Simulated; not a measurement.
A run for the program: R-CCSD(T)/aug-cc-pVDZ on CH4 (SMILES C) with ghost functions.

Input:
```yaml
crystal:
  periodic: [false, false, false]
  atoms:
    - {symbol: C, position_ang: [-0.00182097, 0.15339265, 0.24147664]}
    - {symbol: H, position_ang: [-0.92165666, -0.32997903, 0.56776803]}
    - {symbol: H, position_ang: [0.85327762, -0.44232511, 0.55804959]}
    - {symbol: H, position_ang: [-0.00231193, 0.23943448, -0.84429439]}
    - {symbol: H, position_ang: [0.06360676, 1.14630159, 0.68426268]}
basis:
  gaussian:
    orbitals: aug-cc-pVDZ
    ghost_atoms:
      - {symbol: Ge, position_ang: [0.00178689, -0.15328237, 4.05740698]}
      - {symbol: H, position_ang: [0.95678425, -1.19112126, 3.45076940]}
      - {symbol: H, position_ang: [0.46005127, 1.25806147, 3.66341384]}
      - {symbol: H, position_ang: [0.01078216, -0.28420054, 5.58828664]}
      - {symbol: H, position_ang: [-1.42053485, -0.39620573, 3.53282795]}
magnetization: {spin_polarized: false}
correlation: {method: ccsd_t, electrons: outside_noble_gas}
scf: {lower_state_search: off}
```

The log:

```
WARN dft: RAYON_NUM_THREADS=1 ignored (pool sized by the plan → 1); use --threads N
Functional definition: HF
these checks for a lower state are left out or cut short: stability, starts, cluster_reference, orbital_swaps, neighbouring_geometries, increment
integrals: 0.25 GiB planned
1103 factors; integrals over basis functions are off by at most 1.1e-3 eV
mean field: 0.21 GiB planned
mean field evaluation 1: about -1092.4842 eV, gradient 2.4e1 eV
mean field evaluation 2: about -1092.4841 eV, gradient 2.4e1 eV
mean field evaluation 4: about -1093.8818 eV, gradient 1.5e0 eV
mean field evaluation 8: about -1093.8934 eV, gradient 1.9e-4 eV
mean field -1093.89344139 eV, -40.1998425034 hartree, gradient 8.6e-7 eV, S^2 0.000000; 0 other end points of the search recorded, 0 dependent functions left out
1 core orbitals not correlated
reference -1093.89344139 eV, -40.1998425034 hartree; 4, 4 occupied and 126, 126 virtual orbitals, 1103 factors
second order -4.57664944 eV of doubles, -0.00000000 eV of singles
coupled cluster: 0.70 GiB planned
cycle   1  -5.05034056 eV  change   -4.7e-1 eV  update   4.2e-2
cycle   2  -5.19994449 eV  change   -1.5e-1 eV  update   1.3e-2
cycle   3  -5.21087027 eV  change   -1.1e-2 eV  update   3.0e-3
cycle   4  -5.21112960 eV  change   -2.6e-4 eV  update   8.0e-4
cycle   5  -5.21111720 eV  change    1.2e-5 eV  update   2.0e-4
cycle   6  -5.21115111 eV  change   -3.4e-5 eV  update   5.8e-5
cycle   7  -5.21116757 eV  change   -1.6e-5 eV  update   1.4e-5
cycle   8  -5.21117237 eV  change   -4.8e-6 eV  update   4.1e-6
perturbative correction -0.12292547 eV, -0.0045174277 hartree
Total energy: -1099.22753923 eV, -40.3958669836 hartree
Checks for a lower state left out: stability, starts, cluster_reference, orbital_swaps, neighbouring_geometries, increment
```

The run converged.

Cost: about 7 core-seconds (a rough figure).
